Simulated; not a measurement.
We consider SiSe₂ (Ibam, No. 72), described by r²SCAN+rVV10 (PAW).

Run with plane-wave cutoff 560 eV, 8×8×8 k mesh, Fermi–Dirac smearing 0.01 eV, scalar-relativistic PAW data made under PBE.

Cell (relaxed at this level):

Space group Ibam (No. 72); a = 5.996 Å, b = 9.569 Å, c = 5.849 Å, α = 90.00°, β = 90.00°, γ = 90.00°

| atom | site | symmetry | x | y | z |
|---|---|---|---|---|---|
| Si | 4a | 222 | 0.0000 | 0.0000 | 0.2500 |
| Se | 8j | ..m | 0.2146 | 0.1244 | 0.0000 |
(The calculation used a cell of 6 atoms; values per cell refer to that cell.)

Estimate the band gap, smallest direct gap on the k points sampled and Γ–Γ gap that the calculation returns.


- band gap = 2.01 eV (indirect)
- smallest direct gap on the k points sampled = 2.23 eV
- Γ–Γ gap = 3.57 eV

Spin–orbit coupling is not included.

The computed numbers hold no vibrational or temperature effects.
